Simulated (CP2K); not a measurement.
**GFN1-xTB run of C2F3 (trifluorovinyl radical)**

What is the vertical ionisation energy of C2F3 (trifluorovinyl radical) at GFN1-xTB? 

The calculation is run with CP2K 2026.2.

2 further runs of the same task are left out: 2 that didn't finish.

### 1 The system as given

The species is C2F3 (5 atoms), meant as a doublet with charge 0. SMILES: `F[C]=C(F)F`. The shape is that of a PBE0-D4/def2-TZVP optimisation.

Bond lengths: F1–C2 1.297 Å, C2–C3 1.311 Å, C3–F4 1.317 Å, C3–F5 1.311 Å. Angles: F1–C2–C3 129.8°, C2–C3–F4 124.9°, C2–C3–F5 123.2°, F4–C3–F5 111.9°.

### 2 The energy at GFN1-xTB

Input file calc.inp:

```
&FORCE_EVAL
  METHOD QUICKSTEP
  &DFT
    MULTIPLICITY 2
    LSD T
    # Quickstep
    &QS
      METHOD XTB
      EPS_DEFAULT 1.0E-10
      &XTB
        GFN_TYPE 1
        CHECK_ATOMIC_CHARGES F
      &END XTB
    &END QS
    &POISSON
      PERIODIC NONE
      POISSON_SOLVER ANALYTIC
    &END POISSON
    &SCF
      SCF_GUESS ATOMIC
      EPS_SCF 1.0E-06
      MAX_SCF 80
      &DIAGONALIZATION
        ALGORITHM STANDARD
      &END DIAGONALIZATION
      &MIXING
        METHOD BROYDEN_MIXING
        ALPHA 0.4
        NBUFFER 8
      &END MIXING
    &END SCF
    &PRINT
      &MOMENTS
        PERIODIC F
        REFERENCE COM
        MAX_MOMENT 1
      &END MOMENTS
      &MO ON
        ENERGIES T
        OCCUPATION_NUMBERS T
        NDIGITS 6
        &EACH
          QS_SCF 0
        &END EACH
        ADD_LAST NUMERIC
      &END MO
      &HIRSHFELD OFF
      &END HIRSHFELD
    &END PRINT
  &END DFT
  # atoms, cell and kinds
  &SUBSYS
    &CELL
      ABC 13.4 14.4 14.5
      PERIODIC NONE
    &END CELL
    &COORD
      F      0.577720    -1.033470     1.511080
      C      0.506940     0.038840     0.785720
      C     -0.126500     0.247860    -0.343200
      F     -0.848620    -0.650470    -0.980670
      F     -0.109540     1.397240    -0.972920
    &END COORD
    &TOPOLOGY
      &CENTER_COORDINATES
      &END CENTER_COORDINATES
    &END TOPOLOGY
  &END SUBSYS
&END FORCE_EVAL

&GLOBAL
  PROJECT calc
  RUN_TYPE ENERGY
  PRINT_LEVEL MEDIUM
&END GLOBAL
```

Command:

```sh
$ OMP_NUM_THREADS=1 cp2k.psmp calc.inp > calc.out
```

The log of the run (excerpt; [...] marks lines left out):

```text
CP2K| version string:                                       CP2K version 2026.2
[...]
 GLOBAL| Method name                                                        CP2K
[...]
 GLOBAL| Run type                                                         ENERGY
[...]
                             - Atoms:                                          5
[...]
                             - Spherical basis functions:                     20
[...]
 Number of electrons:                                                         15
[...]
     1 NoMix/Diag. 0.40E+00    0.0     0.35390668       -19.3615813584 -1.94E+01
[...]
    43 Broy./Diag. 0.40E+00    0.0     0.00000066       -19.5067561360  1.92E-05
  *** SCF run converged in    43 steps ***
[...]
 TB_DIPOLE| Moment [Debye]          0.63607554       0.47040163       0.74496767
 TB_DIPOLE| Derivative [a.u.]       0.00000000       0.00000000       0.00000000
[...]
 ENERGY| Total FORCE_EVAL ( QS ) energy [hartree]            -19.506756135954269
[...]
```

It took 1.4 s on 1 thread of Intel Xeon at 2.70GHz, shared host; peak memory 0.19 GiB.

### 3 The singlet cation, same level

Input file job.inp:

```
&FORCE_EVAL
    METHOD QUICKSTEP
    &DFT
        CHARGE 1
        # Quickstep
        &QS
            METHOD XTB
            EPS_DEFAULT 1.0E-10
            &XTB
                GFN_TYPE 1
                CHECK_ATOMIC_CHARGES F
            &END XTB
        &END QS
        &POISSON
            PERIODIC NONE
            POISSON_SOLVER ANALYTIC
        &END POISSON
        &SCF
            SCF_GUESS ATOMIC
            EPS_SCF 1.0E-06
            MAX_SCF 40
            &OT
                MINIMIZER CG
                PRECONDITIONER FULL_SINGLE_INVERSE
            &END OT
            &OUTER_SCF
                EPS_SCF 1.0E-06
                MAX_SCF 10
            &END OUTER_SCF
        &END SCF
        # extra output
        &PRINT
            &MOMENTS
                PERIODIC F
                REFERENCE COM
                MAX_MOMENT 1
            &END MOMENTS
            &MO_CUBES
                NLUMO 3
                NHOMO -1
                WRITE_CUBE F
            &END MO_CUBES
            &HIRSHFELD OFF
            &END HIRSHFELD
        &END PRINT
    &END DFT
    # structure
    &SUBSYS
        # box in angstrom
        &CELL
            ABC 13.4 14.4 14.5
            PERIODIC NONE
        &END CELL
        &COORD
            F      0.577720    -1.033470     1.511080
            C      0.506940     0.038840     0.785720
            C     -0.126500     0.247860    -0.343200
            F     -0.848620    -0.650470    -0.980670
            F     -0.109540     1.397240    -0.972920
        &END COORD
        &TOPOLOGY
            &CENTER_COORDINATES
            &END CENTER_COORDINATES
        &END TOPOLOGY
    &END SUBSYS
&END FORCE_EVAL
&GLOBAL
    PROJECT job
    RUN_TYPE ENERGY
    PRINT_LEVEL MEDIUM
&END GLOBAL
```

Command:

```sh
$ OMP_NUM_THREADS=1 cp2k.psmp job.inp > job.out
```

The log of the run (excerpt; [...] marks lines left out):

```text
CP2K| version string:                                       CP2K version 2026.2
[...]
 GLOBAL| Method name                                                        CP2K
[...]
 GLOBAL| Run type                                                         ENERGY
[...]
                             - Atoms:                                          5
[...]
                             - Spherical basis functions:                     20
[...]
 Number of electrons:                                                         28
[...]
     1 OT CG       0.80E-01    0.0     0.18443150       -18.6064980375 -1.86E+01
[...]
    23 OT CG       0.65E-01    0.0     0.00000075       -18.8955062049 -2.46E-11
  *** SCF run converged in    23 steps ***
[...]
 TB_DIPOLE| Moment [Debye]          1.38412539       0.16781740       2.11000874
 TB_DIPOLE| Derivative [a.u.]       0.00000000       0.00000000       0.00000000
[...]
 ENERGY| Total FORCE_EVAL ( QS ) energy [hartree]            -18.895506204932765
[...]
```

Wall time 1.6 s (1 thread of Intel Xeon at 2.70GHz, shared host); peak memory 0.2 GiB.

### 4 Outcome

At GFN1-xTB:

| quantity | value |
| --- | --- |
| doublet C2F3: total energy | -19.50676 Eh |
| doublet C2F3: dipole moment (from atomic charges alone) | 1.09 D |
| doublet C2F3: HOMO energy (highest over α and β) | -11.84 eV |
| doublet C2F3: dispersion energy | -2.29 kJ/mol |
| singlet cation: total energy | -18.89551 Eh |
| singlet cation: HOMO energy | -21.63 eV |
| singlet cation: dispersion energy | -2.29 kJ/mol |
| vertical ionisation energy (to the singlet cation) | 16.633 eV |

**Reading.** Removing an electron at fixed nuclei costs 16.63 eV (384 kcal/mol). Only the singlet of the ionised species was computed; a triplet could lie lower. No empirical shift is applied, and without it xTB methods put this difference several eV too high. The dipole (doublet C2F3) comes from point charges on the atoms alone, without atomic dipoles, so it is partial.
